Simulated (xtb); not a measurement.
xtb input (GFN2-xTB):

```bash
xtb mol.xyz --gfn 2 --ohess tight --chrg -1 --uhf 1
```
mol.xyz:
```
4

O     -0.66593172    -0.00516265     0.34432045
O      0.66569579     0.03897678    -0.33442147
H     -1.20775800    -0.00768377    -0.43279537
H      1.22927726     0.04105259     0.42934366
```

End of the output:

```
   ------------------------------------------------------------------------

         :::::::::::::::::::::::::::::::::::::::::::::::::::::
         ::                  THERMODYNAMIC                  ::
         :::::::::::::::::::::::::::::::::::::::::::::::::::::
         :: total free energy          -9.207974621558 Eh   ::
         ::.................................................::
         :: total energy               -9.205186537658 Eh   ::
Note: The following floating-point exceptions are signalling: IEEE_DENORMAL
normal termination of xtb
         :: zero point energy           0.020352564033 Eh   ::
         :: G(RRHO) w/o ZPVE           -0.023140647932 Eh   ::
         :: G(RRHO) contrib.           -0.002788083899 Eh   ::
         :::::::::::::::::::::::::::::::::::::::::::::::::::::

optimized geometry written to: xtbopt.xyz

           -------------------------------------------------
          | TOTAL ENERGY               -9.205186537658 Eh   |
          | TOTAL ENTHALPY             -9.179574408761 Eh   |
          | TOTAL FREE ENERGY          -9.207974621558 Eh   |
          | GRADIENT NORM               0.000156771082 Eh/α |
          | HOMO-LUMO GAP              13.628042255497 eV   |
           -------------------------------------------------

------------------------------------------------------------------------
------------------------------------------------------------------------
 total:
 SCF:
 ANC optimizer:
 analytical hessian:
```
